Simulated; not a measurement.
Cl$_{4}$Si, triplet, at the geometry of the source list (a higher spin typed on purpose: for a closed-shell molecule this is an excited state); MP2/def2-SVP.

The input:
Input:
```yaml
crystal:
  periodic: [false, false, false]
  atoms:
    - {symbol: Cl, position_ang: [-1.18100000, -1.20450000, -1.10200000]}
    - {symbol: Si, position_ang: [0.00000000, 0.00000000, 0.00000000]}
    - {symbol: Cl, position_ang: [-0.78700000, 1.85430000, 0.04460000]}
    - {symbol: Cl, position_ang: [0.12880000, -0.72030000, 1.87740000]}
    - {symbol: Cl, position_ang: [1.83920000, 0.07050000, -0.82000000]}
basis:
  gaussian:
    orbitals: def2-SVP
    fitting: {mean_field: cc-pVTZ-JKFIT, correlation: cc-pVTZ-RIFIT}
magnetization: {spin_polarized: true, initial_magnetization: 2}
correlation: {method: mp2}
```

Predict the main parts of the log of this run.


```
Functional definition: HF
605 factors; integrals over basis functions are off by at most 9.2e-2 eV
610 factors; integrals over basis functions are off by at most 1.7e-1 eV
mean field evaluation 1: about -57853.3762 eV, gradient 1.1e1 eV
mean field evaluation 2: about -57854.1154 eV, gradient 5.8e0 eV
mean field evaluation 4: about -57854.4432 eV, gradient 1.2e0 eV
mean field evaluation 8: about -57854.4051 eV, gradient 9.0e-1 eV
mean field evaluation 16: about -57855.4529 eV, gradient 1.0e-2 eV
mean field evaluation 32: about -57855.4529 eV, gradient 9.4e-2 eV
mean field evaluation 64: about -57855.4524 eV, gradient 1.5e-1 eV
mean field evaluation 96: about -57855.1353 eV, gradient 2.0e0 eV
mean field evaluation 128: about -57855.4529 eV, gradient 2.4e-6 eV
mean field evaluation 160: about -57855.4266 eV, gradient 4.9e-1 eV
mean field evaluation 192: about -57855.3702 eV, gradient 1.0e0 eV
mean field evaluation 224: about -57855.0038 eV, gradient 1.4e-1 eV
mean field -57855.45294491 eV, -2126.1486798911 hartree, gradient 6.4e-10 eV, S^2 2.011086; 24 other end points of the search recorded, 0 dependent functions left out
25 core orbitals not correlated
reference -57855.45294491 eV, -2126.1486798911 hartree; 17, 15 occupied and 48, 50 virtual orbitals, 610 factors
second order -16.43630994 eV of doubles, -0.00000000 eV of singles
Total energy: -57871.88925485 eV, -2126.7527031403 hartree
```
